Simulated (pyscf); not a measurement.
Multi-bond step: `[BH2][CH3]` + `[ClH]` → `[BH2][CH2][Cl]` + `[H][H]`

Gas phase, singlet surface, charge 0. Bonds broken: C1–H7, B2–H3, Cl8–H9. Bonds formed: C1–Cl8, B2–H7, H3–H9. Structures and frequencies: ωB97X-D3(BJ)/def2-SVP in PySCF.

Transition state (Å):

```xyz
9

C      0.3690    -0.1320     0.0868
B     -0.4026     1.0227     0.8579
H      0.4031     1.9865     0.9727
H     -0.1494    -0.8819    -0.5288
H      1.3459    -0.4898     0.4386
H     -1.4354     1.3634     0.3023
H     -0.5886     0.5186     1.9709
Cl     1.2321     1.1188    -1.4982
H      0.9027     1.9239    -0.4713
```

One imaginary mode, 447i cm⁻¹; descent along it reached the two sides named.

```json
[
 {"bond": "C1–H7", "change": "breaks", "reactant side (Å)": "1.110", "saddle": "2.211", "product side": "2.424"},
 {"bond": "B2–H3", "change": "breaks", "reactant side (Å)": "1.215", "saddle": "1.261", "product side": "1.512"},
 {"bond": "Cl8–H9", "change": "breaks", "reactant side (Å)": "1.285", "saddle": "1.346", "product side": "2.8"},
 {"bond": "C1–Cl8", "change": "forms", "reactant side (Å)": "3.4", "saddle": "2.196", "product side": "1.800"},
 {"bond": "B2–H7", "change": "forms", "reactant side (Å)": "2.138", "saddle": "1.236", "product side": "1.217"},
 {"bond": "H3–H9", "change": "forms", "reactant side (Å)": "2.7", "saddle": "1.529", "product side": "0.804"}
]
```

Electronic energies relative to the separated reactants (eV):

```json
[
 {"level": "ωB97X-D3(BJ)/def2-TZVP", "barrier": "2.40", "reaction energy": "+0.82", "reverse barrier": "1.58"},
 {"level": "PBE/def2-TZVP", "barrier": "1.97", "reaction energy": "+0.75", "reverse barrier": "1.22"},
 {"level": "r²SCAN/def2-TZVP", "barrier": "2.12", "reaction energy": "+0.79", "reverse barrier": "1.34"},
 {"level": "B3LYP-D3(BJ)/def2-TZVP", "barrier": "2.25", "reaction energy": "+0.83", "reverse barrier": "1.42"},
 {"level": "PBE0-D3(BJ)/def2-TZVP", "barrier": "2.17", "reaction energy": "+0.81", "reverse barrier": "1.36"},
 {"level": "M06-2X/def2-TZVP", "barrier": "2.45", "reaction energy": "+0.78", "reverse barrier": "1.67"},
 {"level": "ωB97M-D3(BJ)/def2-TZVP", "barrier": "2.35", "reaction energy": "+0.87", "reverse barrier": "1.48"},
 {"level": "HF/def2-TZVP", "barrier": "3.12", "reaction energy": "+1.15", "reverse barrier": "1.98"}
]
```

With ωB97M-D3(BJ)/def2-TZVP energies and thermal terms (ideal gas, 1 atm, RRHO with modes under 100 cm⁻¹ raised to 100, one conformer, R ln 2 for chiral ones without a mode under 150 cm⁻¹), in eV:

| T (K) | ΔH‡ | ΔG‡ | ΔH | ΔG |
|---|---|---|---|---|
| 298 | 2.29 | 2.74 | +0.78 | +0.88 |
| 600 | 2.28 | 3.19 | +0.81 | +0.96 |
| 900 | 2.30 | 3.65 | +0.83 | +1.04 |
| 1200 | 2.32 | 4.09 | +0.85 | +1.10 |

The same reactants more easily just swap hydrogens, B–H against H–Cl, which gives back H₃C–BH₂ + HCl (barrier +0.35 eV at ωB97M-D3(BJ)/def2-TZVP, against +2.35 eV here). H₂B–CH₂–Cl lies 1.77 eV over its isomer H₃C–BH–Cl (electronic energy, ωB97M-D3(BJ)/def2-TZVP). This is the saddle that the search found; another between the same sides may lie lower.
